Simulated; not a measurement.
A barrier at the coupled-cluster level

Start structure (C₂H₈Si, singlet), relaxed at PBE0-D4/def2-TZVP:

Si1  (0.660, 1.268, 0.334)
C2  (0.064, -0.504, 0.501)
C3  (-0.741, -0.989, -0.701)
H4  (-1.634, -0.377, -0.857)
H5  (1.445, 1.683, 1.528)
H6  (-0.498, 2.193, 0.186)
H7  (1.522, 1.413, -0.872)
H8  (-0.533, -0.577, 1.416)
H9  (0.939, -1.144, 0.659)
H10  (-1.071, -2.023, -0.573)
H11  (-0.152, -0.944, -1.621)
(Å)

The step: C₂H₈Si (CC[SiH3]) → C₂H₄ (C=C) + SiH₄; bonds formed: Si1–H4; bonds broken: Si1–C2, C3–H4. Program: an electronic-structure code. Basis: def2-TZVPP and def2-QZVPP. Cores are frozen in the correlated methods. Extrapolation: Hartree–Fock as exp(−7.88 √X), correlation as X^−2.97. Energies below are by CCSD(T) at an estimated basis limit (MP2 extrapolated from triple and quadruple zeta, plus CCSD(T) − MP2 in triple zeta).

Q: What are the electronic barrier and the energy of the step, from the start structure to the end structure? (Judge from chemistry; the value comes from the calculation.)

A: By the calculation: Barrier 348.7 kJ/mol; step energy 129.5 kJ/mol (uphill); reverse barrier, their difference, 219.2 kJ/mol. Barrier and step energy count from the start structure, the reverse barrier from the end structure.

The saddle point: One imaginary mode of 1032i cm⁻¹.
```
  pair  start (Å)  saddle (Å)  end (Å)
Si1–H4       3.06        1.60     1.48
Si1–C2       1.88        2.19     3.72
 C3–H4       1.09        1.62     3.24
```

Zero-point energy (harmonic, PBE0-D4): ZPE is 235.8 kJ/mol at the start and 224.2 kJ/mol at the saddle, so the barrier goes from 348.7 to 337.2 kJ/mol.

First-order rate constant out of the start structure at 898 K by transition-state theory, with harmonic vibrational free energies alone and no tunnelling: ΔA‡ = 349.6 kJ/mol, so k = (kB T/h) exp(−ΔA‡/kB T) ≈ 10^-7 s⁻¹ (an order of magnitude at best: rotation, the number of equivalent paths and anharmonicity are left out).

The T1 diagnostic stays at or below 0.017.

For scale, one of the runs: CCSD(T)/def2-TZVPP, 216 basis functions, launched by `dft run in.yaml --threads 2 --pin off --events-out ev --progress --plain --max-ram 4352MiB`. The run took 24 s on 2 CPU threads of an Intel Xeon 6975P-C (shared host), with 3.3 GiB of host memory at its peak.
